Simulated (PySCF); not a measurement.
An unknown is described by computed data only.

Formula: C5H8.

- Rotational structure: rotational constants A, B, C: 23.814, 2.245, 2.132 GHz [PBE0-D3(BJ)/def2-TZVP]
- UV, strongest line: among the 10 lowest singlet transitions: S4 at 6.93 eV (179 nm, f = 0.031) [TDDFT CAM-B3LYP/aug-cc-pVTZ]
- Polarisability: 61.4 au [CAM-B3LYP/aug-cc-pVTZ]
- 13C NMR: chemical shifts (computed TMS as zero) by class: 88.8 (1 C), 71.7 (1 C), 28.8 (1 C), 24.8 (1 C), 17.2 (1 C) ppm [GIAO B97-2/pcSseg-2]
- Dipole: 0.89 D [CAM-B3LYP/aug-cc-pVTZ]
- Triplet: lowest triplet excitation (Tamm–Dancoff): 5.46 eV [TDA CAM-B3LYP/aug-cc-pVTZ]
- 1H NMR: chemical shifts (computed TMS as zero) by class: 2.11 (2 H), 1.62 (2 H), 1.52 (1 H), 0.94 (3 H) ppm [GIAO B97-2/pcSseg-2]
- UV, first state: lowest singlet excitation: 6.53 eV (190 nm, f = 0.000) [TDDFT CAM-B3LYP/aug-cc-pVTZ]

Gas-phase values; electronic properties from PySCF, density fitting. Levels stand in brackets. The structure is a single PBE0-D3(BJ)/def2-TZVP conformer in the gas phase; no vibrational or solvent corrections. Each NMR value is the plain mean over a class of atoms that symmetry, rotation or inversion makes alike.

Task: Give a SMILES that accounts for the data.

Result: Numbering: `[CH:1]#[C:2][CH2:3][CH2:4][CH3:5]`. Its formula, C5H8, gives 2 degrees of unsaturation: 0 rings and 2 π bonds in the structure found. 5 carbons fall into 5 classes; from least to most shielded: alkyne carbon [C2] (88.8 ppm), terminal alkyne carbon [C1] (71.7 ppm), chain CH2 carbon [C4] (28.8 ppm), propargylic carbon [C3] (24.8 ppm), methyl carbon [C5] (17.2 ppm). Hydrogen classes from least to most shielded: 2 H on a propargylic carbon, C3 (2.11 ppm), 2 H on a chain CH2 carbon, C4 (1.62 ppm), 1 H on a terminal alkyne carbon, C1 (1.52 ppm), 3 H on a methyl carbon, C5 (0.94 ppm). The optimised geometry has point group Cs and is an asymmetric top. Structure: 1-pentyne (`C#CCCC`). Computed isomers that give other values at the same levels: `C1=CCCC1` (13C chemical shifts (computed TMS as zero) by class: 140.7 (2 C), 37.5 (2 C), 27.6 (1 C) ppm); `C=C/C=C\C` (lowest singlet excitation: 5.63 eV (220 nm, f = 0.678)); `C1CC12CC2` (lowest singlet excitation: 7.15 eV (173 nm, f = 0.008)). The assignments are read from this structure; whether some other isomer fits the data as well wasn't checked.

The values belong to the conformer `[CH:1]#[C:2][CH2:3][CH2:4][CH3:5]`: C2–C3–C4–C5 180°.

Wall time of the runs with 13 atoms in the input: B97-2/pcSseg-2 NMR shielding (2 runs), 47 to 70 s each; TDDFT CAM-B3LYP/aug-cc-pVTZ (3 runs), 41 s to 2.1 min each; PBE0-D3(BJ)/def2-TZVP geometry optimisation, 4.5 min. They ran on 2 threads of various Intel Xeon processors. The times give a sense of scale, and aren't a controlled comparison. The hosts were shared with other jobs.
